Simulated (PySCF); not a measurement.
**Does the structure fit the spectrum?**

A compound C₃H₃F₃ gives the data below (simulated from a calculation) and was assigned the structure `F/C=C\C(F)F`.

¹³C{¹H} NMR (computed): δ 135.8 (CH, q, J = 34.4 Hz), 131.8 (C, q, J = 338.0 Hz), 131.0 (CH2, q, J = 5.4 Hz).

¹H NMR (600 MHz, computed): δ 6.35 (dq, J = 18.8, 1.7 Hz, 1H), 6.15 (ddq, J = 18.8, 12.2, 5.5 Hz, 1H), 6.00 (d, J = 12.2 Hz, 1H).

PySCF calculation with σ from GIAO-PBE0/pcSseg-1, spin–spin couplings from B3LYP/pcJ-1 and geometry: GFN2-xTB; non-relativistic, single conformer, equivalent nuclei averaged, no solvent model.

References, each an isolated molecule treated in the same way: ¹H (σ = 31.72 ppm), ¹³C (σ = 186.93 ppm) vs TMS.

Q: Compare with the shifts computed for the proposed structure, pairing carbons in order of shift.

A: Structure with atom numbers: `[F:1]/[CH:2]=[CH:3]\[CH:4]([F:5])[F:6]`; H(Xn) means a hydrogen on atom n.

```csv
atom,computed for proposal,given list,difference
C2,163.2,135.8,+27.4
C3,115.2,131.8,-16.6
C4,115.2,131.0,-15.8
```

The rms difference is 20.7 ppm and the largest +27.4 ppm at C2 (alkene CH). The carbon types in order of shift don't match either: CH, CH, CH for the proposal against CH, C, CH2 in the data. The proposal doesn't fit.

Q: Which isomer fits?

A: `C=CC(F)(F)F`.

1. Carbon types of the structure: 1 × C, 1 × CH, 1 × CH2, which accounts for all hydrogens.
2. δC 135.8: alkene CH; as expected for a trigonal carbon in a double bond.
3. δC 131.8: CF3 carbon; 3 electronegative neighbours deshield it.
4. δC 131.0: terminal =CH2 carbon; the olefinic region.
5. δH 6.15: hydrogen on an alkene CH; a vinylic proton, deshielded by the sp2 carbon and the C=C anisotropy.

The shifts were computed for this structure.

Common functionals overestimate the size of one-bond C–F couplings by tens of Hz; these are unscaled. Multiplet labels drop couplings under 1 Hz and merge nearly equal ones. Unscaled 3J(H,H) at this level run about 10 % above measured values. Shifts are as computed. Against solution values, carbons near 30 ppm lie about +3 ppm off and those near 130 ppm about +5 ppm. Of 1211 compounds with measured shifts, 218 miss one by over three times the rms of a fit or turn the order of signals round; such compounds aren't used in these exercises.

Wall-clock times with 9 atoms in the input: B3LYP/pcJ-1 indirect spin-spin coupling, 18 s; PBE0/pcSseg-1 NMR shielding (2 runs), 5.1 to 45 s each. They ran on one thread of Intel Xeon at 2.5 GHz (where recorded). The times give a sense of scale, and aren't a controlled comparison. Some hosts were shared, so the times are rough.
